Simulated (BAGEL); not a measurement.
# B3LYP/6-31G(d) (density fitting with cc-pvqz-jkfit, spherical functions) run of C4H5N (cyclopropanecarbonitrile)

Aim: the energy change on altering one bond length of C4H5N (cyclopropanecarbonitrile) at B3LYP/6-31G* (density fitting with cc-pvqz-jkfit, spherical functions), from 2 runs. 

The results are computed with BAGEL 1.2.2.

3 further runs of the same task are left out: 2 that didn't finish, 1 set aside as unsound or not needed. Runs told in other sessions of the task aren't counted.

## 1. The structure to begin with

C4H5N: 10 atoms, total charge 0, spin state singlet. SMILES: `N#CC1CC1`. The coordinates come from a PBE0-D4/def2-TZVP relaxation.

Bond lengths: N1–C2 1.151 Å, C2–C3 1.431 Å, C3–C4 1.509 Å, C3–C5 1.509 Å, C4–C5 1.487 Å, C3–H6 1.083 Å, C4–H7 1.082 Å, C4–H8 1.082 Å, C5–H9 1.082 Å, C5–H10 1.082 Å. Some angles: N1–C2–C3 179.6°, C2–C3–C4 119.0°, C2–C3–C5 119.0°, C4–C3–C5 59.1°, C3–C4–C5 60.5°, C3–C5–C4 60.5°, C2–C3–H6 114.1°, C4–C3–H6 117.4°, C5–C3–H6 117.4°, C3–C4–H7 116.4°.

## 2. The energy at B3LYP/6-31G(d) (density fitting with cc-pvqz-jkfit, spherical functions)

The input, input.json:

```json
{ "bagel": [

{
  "title": "molecule",
  "basis": "6-31gs.json",
  "df_basis": "cc-pvqz-jkfit",
  "angstrom": true,
  "geometry": [
    { "atom": "N", "xyz": [   -0.808350,   -1.603690,    2.143310 ] },
    { "atom": "C", "xyz": [   -0.227020,   -1.026550,    1.334650 ] },
    { "atom": "C", "xyz": [    0.485970,   -0.305090,    0.325590 ] },
    { "atom": "C", "xyz": [   -0.149070,   -0.123390,   -1.030700 ] },
    { "atom": "C", "xyz": [   -0.031320,    1.042010,   -0.114380 ] },
    { "atom": "H", "xyz": [    1.560200,   -0.440310,    0.359570 ] },
    { "atom": "H", "xyz": [    0.512860,   -0.183360,   -1.884550 ] },
    { "atom": "H", "xyz": [   -1.127440,   -0.561410,   -1.176010 ] },
    { "atom": "H", "xyz": [   -0.928870,    1.403660,    0.369150 ] },
    { "atom": "H", "xyz": [    0.713040,    1.798120,   -0.326610 ] }
  ]
},
{ "title": "ks", "xc_func": "b3lyp" },
{ "title": "print", "file": "orbitals.molden", "orbitals": true }

]}
```

The basis set 6-31G* is read from a file made from the Basis Set Exchange's data (not shown).

On the command line:

```sh
$ BAGEL_NUM_THREADS=1 BAGEL input.json > input.out
```

The log of the run:

```text
* using 1 threads per process

  ===============================================================
  ===============================================================

  *** Geometry ***

  { "atom" : "N", "xyz" : [     -1.527560,     -3.030535,      4.050269 ] },
  { "atom" : "C", "xyz" : [     -0.429006,     -1.939898,      2.522123 ] },
  { "atom" : "C", "xyz" : [      0.918350,     -0.576537,      0.615276 ] },
  { "atom" : "C", "xyz" : [     -0.281701,     -0.233173,     -1.947741 ] },
  { "atom" : "C", "xyz" : [     -0.059186,      1.969114,     -0.216147 ] },
  { "atom" : "H", "xyz" : [      2.948351,     -0.832065,      0.679489 ] },
  { "atom" : "H", "xyz" : [      0.969165,     -0.346500,     -3.561283 ] },
  { "atom" : "H", "xyz" : [     -2.130553,     -1.060911,     -2.222337 ] },
  { "atom" : "H", "xyz" : [     -1.755310,      2.652533,      0.697592 ] },
  { "atom" : "H", "xyz" : [      1.347450,      3.397954,     -0.617203 ] },

  Number of auxiliary basis functions:      785

  Since a DF basis is specified, we compute 2- and 3-index integrals:
    o Being stored without compression. Storage requirement is 0.040 GB

  Number of basis functions:       80
  Number of electrons      :       36

    * METHOD: MOLECULE                             0.70

  *** Kohn-Sham DFT ***

    * Removing 20316 points whose weight is below 1.00e-10
    * Grid points: 128744

  === Nuclear Repulsion ===
   148.5472769250

       - DIIS with orbital gradients will be used.

  === KS iteration (b3lyp / 6-31gs.json) ===
      0       -174.71806401          0.16650051           0.42
      1       -183.79167844          0.14471470           0.42
      2       -165.85758151          0.24196595           0.41
      3       -201.64850779          0.13278657           0.42
      4       -201.32684175          0.12152733           0.42
      5       -208.92856807          0.05555431           0.41
      6       -209.81207455          0.02911403           0.41
      7       -210.00762361          0.01878815           0.41
      8       -210.11484976          0.00689941           0.41
      9       -210.13166863          0.00108271           0.41
     10       -210.13213761          0.00015591           0.42
     11       -210.13214772          0.00001729           0.41
     12       -210.13214782          0.00000689           0.41
     13       -210.13214784          0.00000164           0.40
     14       -210.13214784          0.00000188           0.41
     15       -210.13214785          0.00000026           0.41
     16       -210.13214785          0.00000007           0.40
     17       -210.13214785          0.00000002           0.41
     18       -210.13214785          0.00000001           0.40
    * SCF iteration converged.

    * Permanent dipole moment:
           (   -0.661891,    -0.884584,     1.210004) a.u.

    * METHOD: KS                                   8.55

    * METHOD: PRINT                                0.02

  ===============================================================
```

Run time: 9.6 s. Hardware: 1 thread of Arm Neoverse V1, shared host; peak memory 0.48 GiB.

## 3. The distorted shape

The input, calc.json:

```json
{ "bagel" : [

{
  "title" : "molecule",
  "basis" : "6-31gs.json",
  "df_basis" : "cc-pvqz-jkfit",
  "angstrom" : "true",
  "geometry" : [
    { "atom" : "N", "xyz" : [      -1.701587,      -2.511027,       2.397987 ] },
    { "atom" : "C", "xyz" : [      -1.120257,      -1.933887,       1.589327 ] },
    { "atom" : "C", "xyz" : [      -0.407267,      -1.212427,       0.580267 ] },
    { "atom" : "C", "xyz" : [      -1.042307,      -1.030727,      -0.776023 ] },
    { "atom" : "C", "xyz" : [      -0.924557,       0.134673,       0.140297 ] },
    { "atom" : "H", "xyz" : [       0.666963,      -1.347647,       0.614247 ] },
    { "atom" : "H", "xyz" : [      -0.380377,      -1.090697,      -1.629873 ] },
    { "atom" : "H", "xyz" : [      -2.020677,      -1.468747,      -0.921333 ] },
    { "atom" : "H", "xyz" : [      -1.822107,       0.496323,       0.623827 ] },
    { "atom" : "H", "xyz" : [       0.713040,       1.798120,      -0.326610 ] }
  ]
},

{
  "title" : "ks",
  "xc_func" : "b3lyp"
},

{
  "title" : "print",
  "file" : "orbitals.molden",
  "orbitals" : "true"
}

]}
```

The basis set 6-31G* is read from a file made from the Basis Set Exchange's data (not shown).

On the command line:

```sh
$ BAGEL_NUM_THREADS=1 BAGEL calc.json > calc.out
```

The log of the run:

```text
* using 1 threads per process

  ===============================================================
  ===============================================================

  *** Geometry ***

  { "atom" : "N", "xyz" : [     -3.215533,     -4.745153,      4.531539 ] },
  { "atom" : "C", "xyz" : [     -2.116979,     -3.654517,      3.003393 ] },
  { "atom" : "C", "xyz" : [     -0.769623,     -2.291155,      1.096546 ] },
  { "atom" : "C", "xyz" : [     -1.969675,     -1.947792,     -1.466471 ] },
  { "atom" : "C", "xyz" : [     -1.747160,      0.254495,      0.265123 ] },
  { "atom" : "H", "xyz" : [      1.260377,     -2.546684,      1.160759 ] },
  { "atom" : "H", "xyz" : [     -0.718808,     -2.061119,     -3.080014 ] },
  { "atom" : "H", "xyz" : [     -3.818526,     -2.775530,     -1.741067 ] },
  { "atom" : "H", "xyz" : [     -3.443283,      0.937915,      1.178862 ] },
  { "atom" : "H", "xyz" : [      1.347450,      3.397954,     -0.617203 ] },

  Number of auxiliary basis functions:      785

  Since a DF basis is specified, we compute 2- and 3-index integrals:
    o Being stored without compression. Storage requirement is 0.040 GB

  Number of basis functions:       80
  Number of electrons      :       36

    * METHOD: MOLECULE                             0.69

  *** Kohn-Sham DFT ***

    * Removing 19148 points whose weight is below 1.00e-10
    * Grid points: 129912

  === Nuclear Repulsion ===
   145.3057812847

       - DIIS with orbital gradients will be used.

  === KS iteration (b3lyp / 6-31gs.json) ===
      0       -174.48062725          0.16618402           0.41
      1       -181.89969685          0.15441187           0.40
      2       -171.72396581          0.22536816           0.41
      3       -201.57235307          0.11197173           0.41
      4       -195.67995662          0.13844824           0.41
      5       -209.23651718          0.04280418           0.41
      6       -209.71314765          0.02335745           0.41
      7       -209.86202476          0.01189721           0.41
      8       -209.92201738          0.00597688           0.41
      9       -209.92915394          0.00622139           0.40
[... 14 lines of this table left out ...]
     24       -209.95136917          0.00000003           0.40
     25       -209.95136917          0.00000003           0.41
     26       -209.95136917          0.00000001           0.41
     27       -209.95136917          0.00000000           0.41
    * SCF iteration converged.

    * Permanent dipole moment:
           (   -0.327326,    -0.284382,     1.096200) a.u.

    * METHOD: KS                                  12.25

    * METHOD: PRINT                                0.02

  ===============================================================
```

Wall time 13 s (1 thread of Arm Neoverse V1, shared host); peak memory 0.49 GiB.

## 4. What came out

At B3LYP/6-31G* (density fitting with cc-pvqz-jkfit, spherical functions):

```
                                                          quantity          value
                                         first shape: total energy  -210.13215 Eh
                                        first shape: dipole moment         4.16 D
                                          first shape: HOMO energy       -8.00 eV
                                          first shape: LUMO energy        0.85 eV
                                        first shape: HOMO–LUMO gap        8.84 eV
                                     distorted shape: total energy  -209.95137 Eh
                                    distorted shape: dipole moment         3.00 D
                                      distorted shape: HOMO energy       -7.28 eV
                                      distorted shape: LUMO energy       -3.67 eV
                                    distorted shape: HOMO–LUMO gap        3.61 eV
energy change with the C5–H10 bond stretched from 1.082 to 2.381 Å       4.919 eV
```

What this shows: One bond (distorted shape) is far stretched, which a spin-restricted single reference describes badly; a broken-symmetry solution may lie lower. With the C5–H10 bond stretched from 1.082 to 2.381 Å the energy rises by 4.92 eV (113 kcal/mol). The first shape isn't relaxed at this level, so the change isn't measured from a minimum. A restricted reference can't describe the breaking bond well at this length.
